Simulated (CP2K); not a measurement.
# GFN2-xTB run of Si2NH6 (SMILES N[SiH2][SiH2])

Aim: the vertical ionisation energy of Si2NH6 at GFN2-xTB, from 2 runs. 

Program for the calculation: CP2K 2026.2.

3 further runs of the same task are left out: 2 that didn't finish, 1 set aside as unsound or not needed.

## Step 1: The structure to begin with

Si2NH6: 9 atoms, total charge 0, spin state doublet. As SMILES, `N[SiH2][SiH2]`. The coordinates come from a GFN2-xTB relaxation. This is one conformer, not always the lowest.

Bond lengths: N1–Si2 1.730 Å, Si2–Si3 2.272 Å, N1–H4 1.007 Å, N1–H5 1.007 Å, Si2–H6 1.468 Å, Si2–H7 1.484 Å, Si3–H8 1.469 Å, Si3–H9 1.467 Å. Some angles: N1–Si2–Si3 103.8°, N1–Si2–H6 104.1°, N1–Si2–H7 112.0°, Si3–Si2–H6 112.5°, Si3–Si2–H7 118.1°, Si2–N1–H4 118.8°, Si2–N1–H5 118.0°, Si2–Si3–H8 120.8°, Si2–Si3–H9 118.3°, H6–Si2–H7 105.6°.

## Step 2: Energy and gradient at GFN2-xTB

gas.inp

```
&GLOBAL
  PROJECT gas
  RUN_TYPE ENERGY_FORCE
  PRINT_LEVEL MEDIUM
&END GLOBAL
&FORCE_EVAL
  METHOD QS
  &DFT
    MULTIPLICITY 2
    UKS T
    # Quickstep
    &QS
      METHOD XTB
      EPS_DEFAULT 1.0E-10
      &XTB
        GFN_TYPE TBLITE
        &TBLITE
          METHOD GFN2
        &END TBLITE
        CHECK_ATOMIC_CHARGES F
      &END XTB
    &END QS
    &POISSON
      PERIODIC NONE
      POISSON_SOLVER ANALYTIC
    &END POISSON
    # self-consistent field
    &SCF
      SCF_GUESS ATOMIC
      EPS_SCF 1.0E-07
      MAX_SCF 150
      ADDED_MOS 2
      &DIAGONALIZATION
        ALGORITHM STANDARD
      &END DIAGONALIZATION
      &MIXING
        METHOD DIRECT_P_MIXING
        ALPHA 0.4
      &END MIXING
    &END SCF
    &PRINT
      &MOMENTS
        PERIODIC F
        REFERENCE COM
        MAX_MOMENT 1
      &END MOMENTS
      &MO ON
        ENERGIES T
        OCCUPATION_NUMBERS T
        NDIGITS 6
        &EACH
          QS_SCF 0
        &END EACH
        ADD_LAST NUMERIC
      &END MO
      &HIRSHFELD OFF
      &END HIRSHFELD
    &END PRINT
  &END DFT
  # structure
  &SUBSYS
    &CELL
      ABC 12.9 14.4 14.2
      PERIODIC NONE
    &END CELL
    &COORD
      UNIT bohr
      N     -1.9227963     1.1030331    -2.0114056
      Si     0.7837261     1.1527140    -0.1784657
      Si     0.1999330    -2.0708753     2.5961624
      H     -2.4065284    -0.5146669    -2.8883708
      H     -2.2298390     2.5634135    -3.1932025
      H      0.7212896     3.6393291     1.0512168
      H      3.1103758     1.1453630    -1.7426865
      H     -0.2694183    -4.6540931     1.6949143
      H      2.0132575    -2.3642175     4.6718187
    &END COORD
    &TOPOLOGY
      &CENTER_COORDINATES
      &END CENTER_COORDINATES
    &END TOPOLOGY
  &END SUBSYS
  &PRINT
    &FORCES ON
    &END FORCES
  &END PRINT
&END FORCE_EVAL
```

The run is started by

```
$ OMP_NUM_THREADS=1 cp2k.psmp -i gas.inp -o gas.out
```

Output, shortened:

```text
CP2K| version string:                                       CP2K version 2026.2
[...]
 GLOBAL| Method name                                                        CP2K
[...]
 GLOBAL| Run type                                                   ENERGY_FORCE
[...]
                             - Atoms:                                          9
[...]
                             - Spherical basis functions:                     28
[...]
 Number of electrons:                                                         10
[...]
  *** SCF run converged in    19 steps ***
[...]
  Fermi energy:                                                -0.27461738689839
[...]
 TB_DIPOLE| Moment [Debye]         -0.22696109      -0.45736202       0.10240241
 TB_DIPOLE| Derivative [a.u.]       0.00000000       0.00000000       0.00000000
[...]
 ENERGY| Total FORCE_EVAL ( QS ) energy [hartree]             -9.391654518401682
 FORCES| Atomic forces [hartree/bohr]
 FORCES|   Atom     x               y               z               |f|
 FORCES|      1 -8.15234963E-05  3.52823981E-04 -3.88425325E-04   5.31041500E-04
 FORCES|      2 -2.80890565E-04  7.04325720E-04 -3.53101130E-04   8.36453607E-04
 FORCES|      3  1.64048358E-03 -1.41059101E-03  8.32933473E-05   2.16515384E-03
 FORCES|      4 -5.03149901E-05 -8.34848554E-05 -1.62633076E-05   9.88221356E-05
 FORCES|      5  3.56376159E-06 -1.55671778E-04  2.51928245E-04   2.96165905E-04
 FORCES|      6  3.57191352E-05  7.35751731E-05 -3.12567315E-05   8.75565302E-05
 FORCES|      7 -1.72118236E-04 -3.71225275E-04  4.04757340E-04   5.75553122E-04
 FORCES|      8 -4.13123068E-04  4.98864843E-04  1.05258397E-04   6.56213480E-04
 FORCES|      9 -6.81796120E-04  3.91383198E-04 -5.61908358E-05   7.88152376E-04
 FORCES| Sum    -1.38127357E-16 -5.81674466E-17  2.68204512E-17
 FORCES| Total atomic force                                       1.52256215E-16
[...]
```

Wall time 1 s (1 thread of Intel Xeon 6975P-C (Granite Rapids), shared host); peak memory 0.19 GiB.

## Step 3: The singlet cation, same level

run.inp

```
&GLOBAL
    PROJECT run
    RUN_TYPE ENERGY_FORCE
    PRINT_LEVEL MEDIUM
&END

&FORCE_EVAL
    METHOD QUICKSTEP
    &DFT
        CHARGE 1
        MULTIPLICITY 1
        ! Quickstep
        &QS
            METHOD XTB
            EPS_DEFAULT 1.0E-10
            &XTB
                GFN_TYPE TBLITE
                &TBLITE
                    METHOD GFN2
                &END
                CHECK_ATOMIC_CHARGES F
            &END
        &END
        ! isolated system
        &POISSON
            PERIODIC NONE
            POISSON_SOLVER ANALYTIC
        &END
        &SCF
            SCF_GUESS ATOMIC
            EPS_SCF 1.0E-07
            MAX_SCF 150
            ADDED_MOS 8
            &DIAGONALIZATION
                ALGORITHM STANDARD
            &END
            &MIXING
                METHOD DIRECT_P_MIXING
                ALPHA 0.4
            &END
            &SMEAR ON
                METHOD FERMI_DIRAC
                ELECTRONIC_TEMPERATURE [K] 300
            &END
        &END
        &PRINT
            &MOMENTS
                PERIODIC F
                REFERENCE COM
                MAX_MOMENT 1
            &END
            &MO ON
                ENERGIES T
                OCCUPATION_NUMBERS T
                NDIGITS 6
                &EACH
                    QS_SCF 0
                &END
                ADD_LAST NUMERIC
            &END
            &HIRSHFELD OFF
            &END
        &END
    &END
    ! atoms, cell and kinds
    &SUBSYS
        ! vacuum box
        &CELL
            ABC [angstrom] 12.9 14.4 14.2
            PERIODIC NONE
        &END
        &COORD
            UNIT bohr
            N     -1.9227963     1.1030331    -2.0114056
            Si     0.7837261     1.1527140    -0.1784657
            Si     0.1999330    -2.0708753     2.5961624
            H     -2.4065284    -0.5146669    -2.8883708
            H     -2.2298390     2.5634135    -3.1932025
            H      0.7212896     3.6393291     1.0512168
            H      3.1103758     1.1453630    -1.7426865
            H     -0.2694183    -4.6540931     1.6949143
            H      2.0132575    -2.3642175     4.6718187
        &END
        &TOPOLOGY
            &CENTER_COORDINATES
            &END
        &END
    &END
    &PRINT
        &FORCES ON
        &END
    &END
&END
```

The run is started by

```
$ OMP_NUM_THREADS=1 cp2k.psmp -i run.inp -o run.out
```

Output, shortened:

```text
CP2K| version string:                                       CP2K version 2026.2
[...]
 GLOBAL| Method name                                                        CP2K
[...]
 GLOBAL| Run type                                                   ENERGY_FORCE
[...]
                             - Atoms:                                          9
[...]
                             - Spherical basis functions:                     28
[...]
 Number of electrons:                                                         18
[...]
  *** SCF run converged in    25 steps ***
[...]
  Fermi energy:                                                -0.53083959765090
[...]
 TB_DIPOLE| Moment [Debye]          0.66765205      -2.06279447       1.49676550
 TB_DIPOLE| Derivative [a.u.]       0.00000000       0.00000000       0.00000000
[...]
 ENERGY| Total FORCE_EVAL ( QS ) energy [hartree]             -8.997604088176972
 FORCES| Atomic forces [hartree/bohr]
 FORCES|   Atom     x               y               z               |f|
 FORCES|      1  8.88774908E-03 -4.21476436E-03  6.05291061E-03   1.15496342E-02
 FORCES|      2 -8.94450043E-03  3.55115512E-02 -2.66169312E-02   4.52717946E-02
 FORCES|      3  2.03889896E-02 -1.92722837E-02 -2.87066058E-04   2.80573381E-02
 FORCES|      4 -3.98777736E-03 -1.53407819E-03 -2.63776911E-03   5.02131358E-03
 FORCES|      5 -2.19144586E-03  1.20250601E-03  2.04170664E-04   2.50801541E-03
 FORCES|      6 -1.67794812E-04 -1.46663992E-03  4.48549265E-03   4.72216391E-03
 FORCES|      7  4.06096878E-04 -8.71964487E-03  7.37782399E-03   1.14293223E-02
 FORCES|      8 -7.61568428E-03 -1.37655026E-03  5.60381773E-03   9.55491030E-03
 FORCES|      9 -6.77563281E-03 -1.30095871E-04  5.81755073E-03   8.93140646E-03
 FORCES| Sum     7.02563008E-17  2.12503626E-17 -5.46437895E-17
 FORCES| Total atomic force                                       9.15066634E-17
[...]
```

Wall time 0.97 s (1 thread of Intel Xeon 6975P-C (Granite Rapids), shared host); peak memory 0.18 GiB.

## Step 4: Results

Level: GFN2-xTB.

| quantity | value |
| --- | --- |
| doublet Si2NH6: total energy | -9.39165 Eh |
| doublet Si2NH6: dipole moment (from atomic charges alone) | 0.52 D |
| doublet Si2NH6: HOMO energy (highest over α and β) | -7.79 eV |
| doublet Si2NH6: LUMO energy (lowest over α and β) | -7.16 eV |
| doublet Si2NH6: largest force on an atom | 0.111 eV/Å |
| singlet cation: total energy | -8.99760 Eh |
| singlet cation: HOMO energy | -15.17 eV |
| singlet cation: LUMO energy | -13.72 eV |
| singlet cation: HOMO–LUMO gap | 1.44 eV |
| singlet cation: largest force on an atom | 2.328 eV/Å |
| vertical ionisation energy (to the singlet cation) | 10.723 eV |

The vertical ionisation energy comes to 10.72 eV (247 kcal/mol). Only the singlet of the ionised species was computed; a triplet could lie lower. No empirical shift is applied, and without it xTB methods put this difference several eV too high. The dipole (doublet Si2NH6) comes from point charges on the atoms alone, without atomic dipoles, so it is partial.
